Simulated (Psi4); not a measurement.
**H3O+ (oxonium): PBE/cc-pV5Z (density fitting, sweep point 4)**

Aim: the vertical singlet–triplet gap of H3O+ (oxonium) at PBE/cc-pV5Z (density fitting, sweep point 4), from 2 runs. 

The results are computed with Psi4 1.11.

## (1) The system as given

The species is H3O+ (4 atoms), meant as a singlet with charge +1. As SMILES, `[OH3+]`. The shape is that of a PBE0-D4/def2-TZVP optimisation.

Bond lengths: O1–H2 0.978 Å, O1–H3 0.978 Å, O1–H4 0.978 Å. Angles: H2–O1–H3 113.0°, H2–O1–H4 113.0°, H3–O1–H4 113.0°.

## (2) The energy at PBE/cc-pV5Z (density fitting, sweep point 4)

calc.in

```
memory 1.6 GB

molecule {
  1 1
  O      0.34387346    -0.10714747    -0.09970195
  H      0.41396340     1.73560006     0.02861045
  H     -0.77269012    -0.69596723    -1.45013803
  H      0.01485325    -0.93248536     1.52126732
  units au
  symmetry c1
}

set globals {
  puream               true
  scf_type             df
  dft_radial_points    99
  dft_spherical_points 590
}

e, wfn = energy('pbe/cc-pV5Z', return_wfn=True)
```

Started as:

```sh
$ psi4 calc.in calc.out -n 1
```

calc.out:

```text
[...]
  Running in c1 symmetry.
[...]
  Nuclear repulsion =   13.956307389084099
[...]
  Multiplicity = 1
[...]
  Nalpha       = 5
  Nbeta        = 5
[...]
    Number of basis functions: 256
[...]
   @DF-RKS iter   1:   -76.54591870930724    2.07998e-01   2.41461e-03 DIIS/ADIIS
[...]
   @DF-RKS iter   6:   -76.66028072682417   -4.88888e-09   1.48151e-07 DIIS
[...]
    Orbital Energies [Eh]
    ---------------------
    Doubly Occupied:
       1A    -19.181200     2A     -1.361957     3A     -0.884983
       4A     -0.884953     5A     -0.685352
[...]
  @DF-RKS Final Energy:   -76.66028072682417
   => Energetics <=
    Nuclear Repulsion Energy =             13.9563073890840990
    One-Electron Energy =                -128.5769512368512437
    Two-Electron Energy =                  47.2941528738836041
    DFT Exchange-Correlation Energy =      -9.3337897529406355
    Empirical Dispersion Energy =           0.0000000000000000
    VV10 Nonlocal Energy =                  0.0000000000000000
    Total Energy =                        -76.6602807268241691
[...]
 Multipole Moments:
 ------------------------------------------------------------------------------------
     Multipole            Electronic (a.u.)      Nuclear  (a.u.)        Total (a.u.)
 ------------------------------------------------------------------------------------
 L = 1.  Multiply by 2.5417464519 to convert [e a0] to [Debye]
 Dipole X            :          0.0342816           -0.5737000           -0.5394184
 Dipole Y            :         -0.0106562            0.1787591            0.1681028
 Dipole Z            :         -0.0099627            0.1663531            0.1563904
 Magnitude           :                                                    0.5862497
[...]
```

Run time: 46 s. Hardware: 1 thread of Intel Xeon at 2.70GHz, shared host; peak memory 1.2 GiB.

## (3) The triplet

h3o.in

```
memory 1600 MB

molecule system {
  1 3
  O      0.34387346    -0.10714747    -0.09970195
  H      0.41396340     1.73560006     0.02861045
  H     -0.77269012    -0.69596723    -1.45013803
  H      0.01485325    -0.93248536     1.52126732
  units au
  symmetry c1
}

set {
  basis                cc-pV5Z
  reference            uks
  puream               true
  scf_type             df
  dft_radial_points    99
  dft_spherical_points 590
  maxiter              100
}

e_tot, wfn = energy('pbe', return_wfn=True)
```

Started as:

```sh
$ psi4 h3o.in h3o.out -n 1
```

h3o.out:

```text
[...]
  Running in c1 symmetry.
[...]
  Nuclear repulsion =   13.956307389084099
[...]
  Multiplicity = 3
[...]
  Nalpha       = 6
  Nbeta        = 4
[...]
    Number of basis functions: 256
[...]
   @DF-UKS iter   1:   -76.24687243872054    5.07045e-01   8.45955e-04 DIIS/ADIIS
[...]
   @DF-UKS iter   7:   -76.26278633542721   -8.10066e-09   6.43251e-08 DIIS
[...]
   @S^2 Observed:                2.001258842E+00
[...]
    Orbital Energies [Eh]
    ---------------------
    Alpha Occupied:
       1A    -19.407280     2A     -1.548907     3A     -1.037371
       4A     -1.037347     5A     -0.944097     6A     -0.386106
    Alpha Virtual:
       7A     -0.300023     8A     -0.300017     9A     -0.148236
      10A     -0.140822    11A     -0.140814    12A     -0.103246
      13A     -0.018733    14A     -0.018710    15A      0.005287
      16A      0.005292    17A      0.083365    18A      0.261726
      19A      0.287888    20A      0.304740    21A      0.304749
      22A      0.323292    23A      0.380506    24A      0.380518
      25A      0.435792    26A      0.437629    27A      0.437644
[...]
  @DF-UKS Final Energy:   -76.26278633542721
   => Energetics <=
    Nuclear Repulsion Energy =             13.9563073890840990
    One-Electron Energy =                -126.6353235338613104
    Two-Electron Energy =                  45.6340956133980384
    DFT Exchange-Correlation Energy =      -9.2178658040480350
    Empirical Dispersion Energy =           0.0000000000000000
    VV10 Nonlocal Energy =                  0.0000000000000000
    Total Energy =                        -76.2627863354272080
[...]
 Multipole Moments:
 ------------------------------------------------------------------------------------
     Multipole            Electronic (a.u.)      Nuclear  (a.u.)        Total (a.u.)
 ------------------------------------------------------------------------------------
 L = 1.  Multiply by 2.5417464519 to convert [e a0] to [Debye]
 Dipole X            :          0.4893381           -0.5737000           -0.0843619
 Dipole Y            :         -0.1525094            0.1787591            0.0262496
 Dipole Z            :         -0.1418336            0.1663531            0.0245196
 Magnitude           :                                                    0.0916907
[...]
```

It took 71 s on 1 thread of Intel Xeon at 2.70GHz, shared host; peak memory 1.2 GiB.

## (4) What came out

At PBE/cc-pV5Z (density fitting, sweep point 4):

| quantity | value |
| --- | --- |
| singlet: total energy | -76.66028 Eh |
| singlet: HOMO energy | -18.65 eV |
| singlet: LUMO energy | -8.17 eV |
| singlet: HOMO–LUMO gap | 10.48 eV |
| triplet: total energy | -76.26279 Eh |
| triplet: HOMO energy (highest over α and β) | -10.51 eV |
| triplet: ⟨S²⟩ | 2.001 |
| vertical energy of the triplet above the singlet | 10.816 eV |

**Reading.** At this shape the triplet lies 10.82 eV (1044 kJ/mol) above the singlet.
